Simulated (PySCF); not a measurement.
Isomers of C4H6. All species are isolated molecules in the gas phase. One relaxed conformer stands for each flexible species; it need not be the lowest. Strings in code marks are SMILES.

The numbers are results of B3LYP-D3(BJ)/def2-TZVP in PySCF, not measurements. All candidates: neutral, multiplicity 1. B3LYP has the VWN-RPA correlation part, as in Gaussian. 

```
Quantity         Result
-------------  --------
HOMO           -7.01 eV
dipole moment    0.45 D
HOMO–LUMO gap   7.12 eV
```

**Question.** Say which member has these values.
A) `C=C=CC`
B) `C#CCC`
C) `CC#CC`
D) `CC1C=C1`

**Answer.** A, `C=C=CC`. The others give `CC1C=C1`: -7.01 eV, 0.36 D, 6.88 eV; `C#CCC`: -7.44 eV, 0.83 D, 8.10 eV; `CC#CC`: -6.91 eV, 0.00 D, 7.97 eV
